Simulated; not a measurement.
Trial structure: Disilane, multiplicity 3.

```xyz
8

Si    -1.1498     0.0739    -0.0301
Si     1.1138    -0.1028     0.0340
H     -1.7688    -0.7866    -0.9695
H     -1.5307     1.4872    -0.3861
H     -1.7487    -0.1688     1.2914
H      1.5584    -1.4608     0.3755
H      1.7778     0.7903     0.9526
H      1.7480     0.1676    -1.2678
```
Charge 0, spin multiplicity 3.

The numbers are results of CAM-B3LYP/def2-TZVP, unrestricted, not measurements.

After 17 energy evaluations the energy has fallen by 81.6 kcal/mol and it ends as separated H3Si + H3Si (closest contact H3···H6 4.1 Å), SMILES [SiH3].[SiH3]. Against the intended bonding: No longer counted as bonds: Si1–Si2 (2.27 → 4.50 Å). The end point (C2h): not converged to a minimum (a soft mode at 22i cm⁻¹ is left).

Final geometry:
```xyz
8

Si    -2.1663     0.0313     0.6251
Si     2.1616    -0.0315    -0.6197
H     -2.1479    -0.9435    -0.4873
H     -1.9029     1.4025     0.1365
H     -3.4429    -0.0333     1.3700
H      1.9150    -1.4065    -0.1333
H      2.1607     0.9372     0.4982
H      3.4227     0.0438    -1.3894
```

At this level the state lies 75.3 kcal/mol above the end found at multiplicity 1. At the end point <S²> = 2.00. Which piece holds the spin is not read from the run. Distances between the pieces and their soft modes are only loosely converged. Bonds are judged by distance (1.2 times the sum of covalent radii, 1.32 for bridging hydrogen, 1.5 where pieces are held stiffly; atoms across a flat four-ring of two O, N, S or halogen bridges, and doubly bridged s-block atoms, are not joined).
